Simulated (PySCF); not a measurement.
**SiH3 (silyl radical): NEVPT2(7,7)/6-31G**

What is the energy change on altering one bond length of SiH3 (silyl radical) at NEVPT2(7,7)/6-31G? Input form: a Python script.

The calculation is run with PySCF 2.14.0.

9 further runs of the same task are left out: 2 that didn't finish, 7 set aside as unsound or not needed.

**1. The molecule**

The species is SiH3 (4 atoms), meant as a doublet with charge 0. As SMILES, `[SiH3]`. Geometry: relaxed at PBE0-D4/def2-TZVP.

Bond lengths: Si1–H2 1.486 Å, Si1–H3 1.486 Å, Si1–H4 1.486 Å. Angles: H2–Si1–H3 111.2°, H2–Si1–H4 111.2°, H3–Si1–H4 111.2°.

**2. The energy at NEVPT2(7,7)/6-31G**

File job.py:

```python
import numpy
from pyscf import gto, scf, mp, mcscf, mrpt

mol = gto.M(
    atom='''
Si   0.293780  -0.026900  -0.164030
H    0.559150   0.665300   1.123900
H   -0.224040  -1.401650   0.060130
H   -0.628890   0.763250  -1.019990
''',
    basis='6-31g',
    verbose=3,
    spin=1,
    charge=0,
    max_memory=1860,
)

myscf = mol.ROHF()
myscf.conv_tol = 1e-10
myscf.kernel()
if not myscf.converged:
    myscf = myscf.newton().run(myscf.mo_coeff, myscf.mo_occ)

pt = mp.MP2(scf.addons.convert_to_uhf(myscf)).run()
noons, natorbs = mcscf.addons.make_natural_orbitals(pt)
print('natural occupations', numpy.round(noons[:40], 4))
cas = mcscf.CASSCF(myscf, 7, 7)
cas.fix_spin_(ss=0.75)
cas.natorb = True
cas.kernel(natorbs)
e_pt2 = mrpt.NEVPT(cas).kernel()
etot = cas.e_tot + e_pt2
print(f'total energy: {etot:.8f} hartree')
```

Command:

```console
$ OMP_NUM_THREADS=1 python job.py
```

Output:

```text
converged SCF energy = -290.565962792044
E(UMP2) = -290.618259655274  E_corr = -0.0522968632298092
E(SCS-UMP2) = -290.62451895332  E_corr = -0.0585561612754414
natural occupations [2.0000e+00 1.9999e+00 1.9998e+00 1.9998e+00 1.9998e+00 1.9885e+00
 1.9830e+00 1.9830e+00 9.9770e-01 1.3400e-02 1.0800e-02 1.0800e-02
 3.2000e-03 3.2000e-03 2.8000e-03 2.4000e-03 7.0000e-04 7.0000e-04
 6.0000e-04]
CASSCF energy = -290.616197649075
CASCI E = -290.616197649075  E(CI) = -10.3868896365379  S^2 = 0.7500000
Sr    (-1)',   E = -0.00694240218161
Si    (+1)',   E = -0.00016997922111
Sijrs (0)  ,   E = -0.00066588741935
Sijr  (+1) ,   E = -0.00140858670391
Srsi  (-1) ,   E = -0.00015757976108
Srs   (-2) ,   E = -0.00701122020665
Sij   (+2) ,   E = -0.00066827191725
Sir   (0)' ,   E = -0.00035596124047
Nevpt2 Energy = -0.017379888651441
total energy: -290.63357754 hartree
```

Wall time 1.5 s (1 thread of Arm Neoverse V1, shared host); peak memory 0.12 GiB.

**3. The distorted shape, same level**

File input.py:

```python
import numpy
from pyscf import gto, scf, mp, mcscf, mrpt

mol = gto.M(
    atom='''
Si     1.427002    -0.797453     0.498831
H      1.928479     0.510615     2.932666
H      0.448464    -3.395354     0.922432
H     -1.188430     1.442333    -1.927502
''',
    max_memory=1860,
    charge=0,
    basis='6-31g',
    spin=1,
    unit='bohr',
    verbose=3,
)

mf = scf.ROHF(mol)
mf.conv_tol = 1e-10
mf.kernel()
if not mf.converged:
    mf = mf.newton().run(mf.mo_coeff, mf.mo_occ)

pt = mp.MP2(scf.addons.convert_to_uhf(mf)).run()
noons, natorbs = mcscf.addons.make_natural_orbitals(pt)
print('natural occupations', numpy.round(noons[:40], 4))
cas = mcscf.CASSCF(mf, 7, 7)
cas.fix_spin_(ss=0.75)
cas.natorb = True
cas.kernel(natorbs)
e_pt2 = mrpt.NEVPT(cas).kernel()
etot = cas.e_tot + e_pt2
print('Final energy', etot)
```

Command:

```console
$ OMP_NUM_THREADS=1 python input.py
```

Output:

```text
converged SCF energy = -290.491425220056
E(UMP2) = -290.551219270844  E_corr = -0.0597940507885205
E(SCS-UMP2) = -290.55875063156  E_corr = -0.0673254115043918
natural occupations [2.0000e+00 1.9999e+00 1.9998e+00 1.9998e+00 1.9998e+00 1.9870e+00
 1.9822e+00 1.9636e+00 9.9800e-01 3.2800e-02 1.2400e-02 1.1100e-02
 3.3000e-03 3.3000e-03 2.7000e-03 2.2000e-03 8.0000e-04 7.0000e-04
 6.0000e-04]
CASSCF energy = -290.560967005788
CASCI E = -290.560967005788  E(CI) = -9.76625984236017  S^2 = 0.7500000
Sr    (-1)',   E = -0.00735816232720
Si    (+1)',   E = -0.00014808865211
Sijrs (0)  ,   E = -0.00073407366482
Sijr  (+1) ,   E = -0.00144068812771
Srsi  (-1) ,   E = -0.00016072137371
Srs   (-2) ,   E = -0.00578890774254
Sij   (+2) ,   E = -0.00063313596767
Sir   (0)' ,   E = -0.00034583019828
Nevpt2 Energy = -0.016609608054035
Final energy -290.5775766138423
```

It took 1.5 s on 1 thread of Arm Neoverse V1, shared host; peak memory 0.12 GiB.

**4. Outcome**

At NEVPT2(7,7)/6-31G:

| quantity | value |
| --- | --- |
| first shape: total energy | -290.63358 Eh |
| first shape: dipole moment (Hartree–Fock density) | 0.22 D |
| distorted shape: total energy | -290.57758 Eh |
| distorted shape: dipole moment (Hartree–Fock density) | 1.57 D |
| energy change with the Si1–H4 bond stretched from 1.486 to 2.229 Å | 1.524 eV |

**Reading.** With the Si1–H4 bond stretched from 1.486 to 2.229 Å the energy rises by 1.52 eV (147 kJ/mol). The first shape isn't relaxed at this level, so the change isn't measured from a minimum. Mulliken charges (first shape) of the mean-field density run from -0.17 on H2 to +0.52 on Si1. Mulliken charges (distorted shape) of the mean-field density run from -0.16 on H2 to +0.45 on Si1.
